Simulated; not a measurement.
Input (PBE0/def2-QZVPP): A basis named .json is the Basis Set Exchange file of that set.

Input:
```yaml
crystal:
  periodic: [false, false, false]
  atoms:
    - {symbol: C, position_ang: [-0.00000000, -0.00000000, -0.51434199]}
    - {symbol: O, position_ang: [0.00000000, 0.00000000, 0.58709802]}
    - {symbol: H, position_ang: [-0.00000000, -0.00000000, -1.61073223]}
basis:
  gaussian:
    orbitals: def2-QZVPP.json
hamiltonian:
  xc: {name: PBE0}
total_charge: 1
```

Output:

```
Functional definition: PBE0
integrals: 0.02 GiB planned
411 factors; their error is unknown
mean field: 0.35 GiB planned
mean field evaluation 1: about -3077.5900 eV, gradient 8.2e1 eV
mean field evaluation 2: about -3040.6111 eV, gradient 1.5e2 eV
mean field evaluation 4: about -3087.7197 eV, gradient 4.3e0 eV
mean field evaluation 8: about -3087.7505 eV, gradient 2.0e-2 eV
mean field -3087.75323141 eV, -113.4728383002 hartree, gradient 5.3e-5 eV, S^2 0.000000; 0 other end points of the search recorded, 0 dependent functions left out
reference -3087.75324705 eV, -113.4728388747 hartree; 7, 7 occupied and 137, 137 virtual orbitals, 411 factors
Total energy: -3087.75324705 eV, -113.4728388747 hartree
```
